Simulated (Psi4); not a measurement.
# One shape, several levels: triplet C3H6O2

Aim: a comparison of 3 runs (U-r2SCAN/6-31G*, UBLYP/6-31G*, UPBE/6-31G*) of triplet C3H6O2. 

The results are computed with Psi4 1.11.

6 further runs of the same task are left out: 6 that didn't finish.

## (1) The molecule

C3H6O2 has 11 atoms, charge 0, and is taken as a triplet. SMILES of the parent species: `CCOC=O`. The shape is that of a PBE0-D4/def2-TZVP optimisation. This is one conformer, not always the lowest. That shape belongs to the parent species and isn't relaxed for this state.

Bond lengths: C1–C2 1.508 Å, C2–O3 1.438 Å, O3–C4 1.329 Å, C4–O5 1.197 Å, C1–H6 1.092 Å, C1–H7 1.091 Å, C1–H8 1.092 Å, C2–H9 1.091 Å, C2–H10 1.090 Å, C4–H11 1.100 Å. Some angles: C1–C2–O3 111.3°, C2–O3–C4 116.4°, O3–C4–O5 126.3°, C1–C2–H9 111.3°, C1–C2–H10 111.5°, O3–C2–H9 108.7°, O3–C2–H10 104.4°, C2–C1–H6 109.6°, C2–C1–H7 110.8°, C2–C1–H8 110.9°.

## (2) Energy and gradient at U-r2SCAN/6-31G(d) (spherical functions) (run 1)

input.in

```
memory 1600 mb

molecule molecule1 {
  0 3
  C
  C 1 r2
  O 2 r3 1 a3
  C 3 r4 2 a4 1 d4
  O 4 r5 3 a5 2 d5
  H 1 r6 2 a6 3 d6
  H 1 r7 6 a7 2 d7
  H 1 r8 7 a8 6 d8
  H 2 r9 3 a9 4 d9
  H 2 r10 9 a10 3 d10
  H 4 r11 5 a11 3 d11

  r2 = 1.508494
  r3 = 1.438114
  a3 = 111.3381
  r4 = 1.329274
  a4 = 116.40589
  d4 = -84.69994
  r5 = 1.196764
  a5 = 126.34292
  d5 = -0.3895
  r6 = 1.092431
  a6 = 109.64217
  d6 = -175.95495
  r7 = 1.090655
  a7 = 108.1857
  d7 = 120.98287
  r8 = 1.09167
  a8 = 108.9926
  d8 = -117.49911
  r9 = 1.091158
  a9 = 108.74724
  d9 = 38.24195
  r10 = 1.090219
  a10 = 109.28325
  d10 = -113.41309
  r11 = 1.100096
  a11 = 124.56029
  d11 = 179.69431
  symmetry c1
}

set basis 6-31G*
set reference uks
set puream true
set e_convergence 1e-09
set d_convergence 1e-08
set scf_type pk
set dft_radial_points 99
set dft_spherical_points 590
set maxiter 200

e_tot, wfn = gradient('r2scan', return_wfn=True)
oeprop(wfn, 'QUADRUPOLE', 'LOWDIN_CHARGES', 'MAYER_INDICES', title='R2SCAN')
```

Launch:

```
$ psi4 input.in input.out -n 1
```

input.out:

```text
[...]
  Running in c1 symmetry.
[...]
  Nuclear repulsion =  181.403792921117940
[...]
  Multiplicity = 3
[...]
  Nalpha       = 21
  Nbeta        = 19
[...]
    Number of basis functions: 82
[...]
   @UKS iter   1:  -267.76676627401451   -9.23393e-02   8.62488e-03 DIIS/ADIIS
[...]
   @UKS iter  18:  -268.02676754989363   -9.66338e-13   4.70744e-09 DIIS
[...]
   @S^2 Observed:                2.006956958E+00
[...]
  @UKS Final Energy:  -268.02676754989363
   => Energetics <=
    Nuclear Repulsion Energy =            181.4037929211179403
    One-Electron Energy =                -723.9114742593220626
    Two-Electron Energy =                 310.0962192739874013
    DFT Exchange-Correlation Energy =     -35.6153054856769913
    Empirical Dispersion Energy =           0.0000000000000000
    VV10 Nonlocal Energy =                  0.0000000000000000
    Total Energy =                       -268.0267675498936342
[...]
  -Total Gradient:
     Atom            X                  Y                   Z
    ------   -----------------  -----------------  -----------------
       1       -0.000527457969    -0.003011237476     0.002344597631
       2        0.000224452290     0.008357964314    -0.001544508313
       3       -0.054506376641    -0.040702474437     0.006094155080
       4       -0.134716008917     0.123470803533    -0.059969948572
       5        0.174128867042    -0.079900010661     0.048826508352
       6        0.000243629066    -0.003296956730     0.002326059105
       7        0.003381399803     0.001926111997     0.001435028629
       8       -0.001747025488     0.001903798139     0.000378165765
       9        0.002708554561    -0.005093652715    -0.002188834593
      10       -0.003052970405    -0.000913514186    -0.000880581413
      11        0.013869857338    -0.002630007184     0.003091521912
[...]
```

Run time: 5.1 min. Hardware: 1 thread of Intel Xeon at 2.50GHz (Skylake/Cascade Lake), shared host; peak memory 1.1 GiB.

## (3) Energy and gradient at UBLYP/6-31G(d) (spherical functions) (run 2)

c3h6o2.inp

```
memory 1.6 GB

molecule system {
  0 3
  C     -0.299500    -0.524900     1.232400
  C      0.160800     0.664100     0.426200
  O     -0.490700     0.711500    -0.855000
  C      0.057300    -0.014800    -1.824100
  O      1.038300    -0.694200    -1.733000
  H      0.156600    -0.494600     2.224600
  H     -0.004700    -1.457900     0.750600
  H     -1.384300    -0.515300     1.354300
  H      1.240500     0.642300     0.270000
  H     -0.114700     1.603600     0.905800
  H     -0.534200     0.107100    -2.743600
  symmetry c1
}

set {
  basis 6-31G*
  reference uks
  puream true
  e_convergence 1e-09
  d_convergence 1e-08
  scf_type pk
  dft_radial_points 99
  dft_spherical_points 590
  maxiter 200
}

result = gradient('blyp')
```

Launch:

```
$ psi4 c3h6o2.inp c3h6o2.out -n 1
```

c3h6o2.out:

```text
[...]
  Running in c1 symmetry.
[...]
  Nuclear repulsion =  181.403757946155991
[...]
  Multiplicity = 3
[...]
  Nalpha       = 21
  Nbeta        = 19
[...]
    Number of basis functions: 82
[...]
   @UKS iter   1:  -267.71134773261559    4.92913e-02   1.02606e-02 ADIIS/DIIS
[...]
   @UKS iter  16:  -268.08039729489775   -4.54747e-13   9.51657e-09 DIIS
[...]
   @S^2 Observed:                2.003093022E+00
[...]
  @UKS Final Energy:  -268.08039729489775
   => Energetics <=
    Nuclear Repulsion Energy =            181.4037579461559915
    One-Electron Energy =                -724.0216130467215407
    Two-Electron Energy =                 310.2163281195656168
    DFT Exchange-Correlation Energy =     -35.6788703138978676
    Empirical Dispersion Energy =           0.0000000000000000
    VV10 Nonlocal Energy =                  0.0000000000000000
    Total Energy =                       -268.0803972948977503
[...]
  -Total Gradient:
     Atom            X                  Y                   Z
    ------   -----------------  -----------------  -----------------
       1        0.000383579540     0.003383914317    -0.007921010887
       2        0.002571850635    -0.001238492040     0.005405827268
       3        0.027235381904    -0.047466062336    -0.060712837262
       4        0.143868553001    -0.079133099396     0.082473888170
       5       -0.163922729296     0.115440973618    -0.016809962808
       6       -0.002912536109     0.001300637850    -0.007572737020
       7       -0.002247976428     0.006794236360     0.003640328657
       8        0.006629621536     0.000217152346    -0.000428589139
       9       -0.009742087285    -0.000881865026    -0.000745692947
      10        0.003444334911    -0.006648601841    -0.003683980254
      11       -0.005304781167     0.008233443046     0.006357562278
[...]
```

Run time: 1.9 min. Hardware: 1 thread of Intel Xeon at 2.50GHz (Skylake/Cascade Lake), shared host; peak memory 0.96 GiB.

## (4) Energy and forces at UPBE/6-31G(d) (spherical functions) (run 3)

run.py

```python
import psi4

psi4.set_memory(1600000000)
psi4.set_num_threads(1)
psi4.core.set_output_file('psi4.out', False)

m = psi4.geometry("""
0 3
C     -0.56597297    -0.99191724     2.32889848
C      0.30386796     1.25496712     0.80540127
O     -0.92728861     1.34454014    -1.61571584
C      0.10828131    -0.02796795    -3.44704942
O      1.96210264    -1.31184788    -3.27489537
H      0.29593111    -0.93465854     4.20388474
H     -0.00888171    -2.75503172     1.41842843
H     -2.61594787    -0.97377587     2.55925609
H      2.34420526     1.21377109     0.51022605
H     -0.21675159     3.03036481     1.71171392
H     -1.00949170     0.20238967    -5.18465260
units au
symmetry c1
no_reorient
no_com
""")

psi4.set_options({
    'reference': 'uks',
    'puream': True,
    'e_convergence': 1e-09,
    'd_convergence': 1e-08,
    'scf_type': 'pk',
    'dft_radial_points': 99,
    'dft_spherical_points': 590,
    'maxiter': 200,
})

e, wfn = psi4.gradient('pbe/6-31G*', return_wfn=True)
psi4.oeprop(wfn, 'MAYER_INDICES', 'MULLIKEN_CHARGES', 'QUADRUPOLE', title='PBE')
print('gradient / Eh bohr^-1')
print(e.np.round(6))
print(f'energy = {wfn.energy():.10f} Eh')
for k, v in sorted(psi4.core.scalar_variables().items()):
    print(f'{k:45s} {v:18.10f}')
```

Launch:

```
$ python run.py
```

psi4.out:

```text
[...]
  Running in c1 symmetry.
[...]
  Nuclear repulsion =  181.403757971679994
[...]
  Multiplicity = 3
[...]
  Nalpha       = 21
  Nbeta        = 19
[...]
    Number of basis functions: 82
[...]
   @UKS iter   1:  -267.52428705134037    3.93440e-02   9.68604e-03 DIIS/ADIIS
[...]
   @UKS iter  16:  -267.85374895466134   -6.82121e-13   4.81244e-09 DIIS
[...]
   @S^2 Observed:                2.002923099E+00
[...]
  @UKS Final Energy:  -267.85374895466134
   => Energetics <=
    Nuclear Repulsion Energy =            181.4037579716799939
    One-Electron Energy =                -723.9562853487259417
    Two-Electron Energy =                 310.1235665190553163
    DFT Exchange-Correlation Energy =     -35.4247880966706887
    Empirical Dispersion Energy =           0.0000000000000000
    VV10 Nonlocal Energy =                  0.0000000000000000
    Total Energy =                       -267.8537489546613415
[...]
  -Total Gradient:
     Atom            X                  Y                   Z
    ------   -----------------  -----------------  -----------------
       1       -0.001004948614    -0.000544778657    -0.005046845282
       2        0.006710903016     0.003654363636     0.009674875054
       3        0.022889585666    -0.044321206533    -0.061060418195
       4        0.140827404526    -0.078981370016     0.074876797426
       5       -0.158758985658     0.111705532975    -0.016728558072
       6       -0.003049782478     0.001212123914    -0.007653892951
       7       -0.002511647768     0.007051243237     0.004130603505
       8        0.006877270258     0.000018745265    -0.000315567453
       9       -0.010546479880    -0.000747917201    -0.000491436035
      10        0.003727084191    -0.007096174061    -0.003652115995
      11       -0.005157670703     0.008051951972     0.006271420556
[...]
```

Standard output:

```text
gradient / Eh bohr^-1
[[-1.00500e-03 -5.45000e-04 -5.04700e-03]
 [ 6.71100e-03  3.65400e-03  9.67500e-03]
 [ 2.28900e-02 -4.43210e-02 -6.10600e-02]
 [ 1.40827e-01 -7.89810e-02  7.48770e-02]
 [-1.58759e-01  1.11706e-01 -1.67290e-02]
 [-3.05000e-03  1.21200e-03 -7.65400e-03]
 [-2.51200e-03  7.05100e-03  4.13100e-03]
 [ 6.87700e-03  1.90000e-05 -3.16000e-04]
 [-1.05460e-02 -7.48000e-04 -4.91000e-04]
 [ 3.72700e-03 -7.09600e-03 -3.65200e-03]
 [-5.15800e-03  8.05200e-03  6.27100e-03]]
energy = -267.8537489547 Eh
CURRENT ENERGY                                   -267.8537489547
CURRENT REFERENCE ENERGY                         -267.8537489547
DD SOLVATION ENERGY                                 0.0000000000
DFT FUNCTIONAL TOTAL ENERGY                      -267.8537489547
DFT TOTAL ENERGY                                 -267.8537489547
DFT VV10 ENERGY                                     0.0000000000
DFT XC ENERGY                                     -35.4247880967
GRID ELECTRONS ALPHA                               20.9999987555
GRID ELECTRONS BETA                                18.9999987883
GRID ELECTRONS TOTAL                               39.9999975439
NUCLEAR REPULSION ENERGY                          181.4037579717
ONE-ELECTRON ENERGY                              -723.9562853487
PCM POLARIZATION ENERGY                             0.0000000000
PE ENERGY                                           0.0000000000
SCF ITERATION ENERGY                             -267.8537489547
SCF ITERATIONS                                     16.0000000000
SCF TOTAL ENERGY                                 -267.8537489547
TWO-ELECTRON ENERGY                               310.1235665191
XC GRID RADIAL POINTS                              99.0000000000
XC GRID SPHERICAL POINTS                          590.0000000000
XC GRID TOTAL POINTS                           600970.0000000000
```

Run time: 2 min. Hardware: 1 thread of Intel Xeon at 2.50GHz (Skylake/Cascade Lake), shared host; peak memory 0.96 GiB.

## (5) All runs side by side

```csv
run,level,energy (Eh),dipole moment (D),HOMO energy (eV),⟨S²⟩,wall time
1,U-r2SCAN/6-31G* (spherical functions),-268.026768,1.12,-1.33,2.007,5.1 min
2,UBLYP/6-31G* (spherical functions),-268.080397,1.43,-0.69,2.003,1.9 min
3,UPBE/6-31G* (spherical functions),-267.853749,1.42,-0.83,2.003,2 min
```

## (6) What came out

| quantity | value |
| --- | --- |
| run 3: total energy | -267.85375 Eh |
| run 3: dipole moment | 1.42 D |
| run 3: HOMO energy (highest over α and β) | -0.83 eV |
| run 3: ⟨S²⟩ | 2.003 |
| run 3: largest force on an atom | 10.019 eV/Å |

The dipole moment (its size) runs from 1.12 D (U-r2SCAN/6-31G*) to 1.43 D (UBLYP/6-31G*). Totals of different functionals can't be ranked against each other. All runs together took 9 min, the longest 5.1 min.
